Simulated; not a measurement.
Input file:

```yaml
crystal:
  periodic: [false, false, false]
  atoms:
    - {symbol: Si, position_ang: [0.000000, -0.101589, 0.514766]}
    - {symbol: O, position_ang: [0.000000, 0.107669, -0.993765]}
    - {symbol: H, position_ang: [0.000000, 1.121646, 1.430812]}
basis:
  gaussian: {orbitals: cc-pVDZ}
magnetization: {spin_polarized: true, initial_magnetization: 3}
hamiltonian: {pseudopotentials: {relativity: scalar}}
correlation: {method: ccsdt_q, electrons: valence}
accuracy: high
scf: {lower_state_search: light}
```

```sh
$ dft run in.yaml --threads 1 --pin off --events-out ev --progress --plain --max-ram 2393MiB
```

The program prints:

```
727 factors; integrals over basis functions are off by at most 3.6e-9 eV
mean field evaluation 1: about -9925.2578 eV, gradient 1.2e1 eV
mean field evaluation 2: about -9925.2732 eV, gradient 1.3e1 eV
mean field evaluation 4: about -9926.8867 eV, gradient 3.0e0 eV
mean field evaluation 8: about -9927.2099 eV, gradient 6.6e-1 eV
mean field evaluation 16: about -9927.2658 eV, gradient 1.3e-8 eV
mean field evaluation 32: about -9927.2949 eV, gradient 5.1e-2 eV
mean field evaluation 64: about -9927.2658 eV, gradient 6.4e-6 eV
mean field evaluation 96: about -9927.2811 eV, gradient 7.4e-2 eV
mean field evaluation 128: about -9927.2597 eV, gradient 2.7e-1 eV
mean field evaluation 160: about -9927.0812 eV, gradient 3.4e0 eV
...
cycle  30  -6.17501071 eV  change  -3.5e-10 eV  update   5.0e-8
cycle  31  -6.17501071 eV  change   -2.5e-9 eV  update   3.4e-8
cycle  32  -6.17501071 eV  change    1.9e-9 eV  update   2.3e-8
cycle  33  -6.17501070 eV  change    4.5e-9 eV  update   1.9e-8
cycle  34  -6.17501070 eV  change    2.8e-9 eV  update   1.3e-8
cycle  35  -6.17501070 eV  change    1.7e-9 eV  update   9.0e-9
cycle  36  -6.17501070 eV  change  -3.6e-10 eV  update   5.3e-9
cycle  37  -6.17501070 eV  change  -3.5e-10 eV  update   2.8e-9
cycle  38  -6.17501070 eV  change  -3.2e-10 eV  update   1.5e-9
cycle  39  -6.17501070 eV  change   5.8e-10 eV  update  8.2e-10
perturbative correction -0.00941207 eV, -0.0003458873 hartree
Total energy: -9933.47934088 eV, -365.0486326232 hartree
Relativity: scalar
```

Ran on 1 thread of Intel Xeon 6975P-C, shared host: 13 s wall, 0.29 GiB peak host memory.
